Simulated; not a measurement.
C4H3N, SMILES CC#CC#N: vertical energies of changing the electron count, run with the Python package of the program (0.2.0).

The script, `c4h3n_ip.py`:
```python
import dft as az
from ase import Atoms


def single_point(molecule, charge=0, unpaired=0):
    calc = molecule.calculation().basis(gaussian='6-31G*').functional('pbe')
    if charge:
        calc = calc.charge(charge)
    if unpaired:
        calc = calc.spin('collinear', total=unpaired)
    return calc.run().report['free_energy_ev']

atoms = Atoms(['C', 'C', 'C', 'C', 'N', 'H', 'H', 'H'], positions=[
    (-1.5566, 0.1446, -0.1075),
    (-0.1036, 0.0096, -0.0072),
    (1.0898, -0.1012, 0.0753),
    (2.6236, -0.2437, 0.1812),
    (3.7762, -0.3508, 0.2608),
    (-1.8568, 1.1933, -0.0219),
    (-1.9171, -0.2343, -1.0685),
    (-2.0554, -0.4174, 0.6878),
])
c4h3n = az.Crystal.molecule_from_ase(atoms)

parent = single_point(c4h3n, 0, 0)
cation = single_point(c4h3n, 1, 1)
print(f'E(N)   = {parent:.5f} eV')
print(f'E(N-1) = {cation:.5f} eV  (1 unpaired)')
print(f'vertical ionisation energy {cation - parent:.3f} eV')
```

What does it cost to change the electron count at this fixed geometry?

At this unrelaxed geometry removing an electron costs 10.43 eV.

The output:

```console
$ python c4h3n_ip.py
E(N)   = -5676.81515 eV
E(N-1) = -5666.38796 eV  (1 unpaired)
vertical ionisation energy 10.427 eV
```

Total energies depend on the basis set; only differences at equal settings carry meaning. The geometry is a force-field or estimated start, not a minimum of this method, and the basis set is short of its limit. All parts are taken at fixed geometry, without zero-point energy. At an unrelaxed start these energies can be a whole eV from those at the minimum, and a small affinity can change sign. Finished in 110 s on 1 thread of Arm Neoverse N1, with other jobs on the host, peak memory 0.25 GiB.
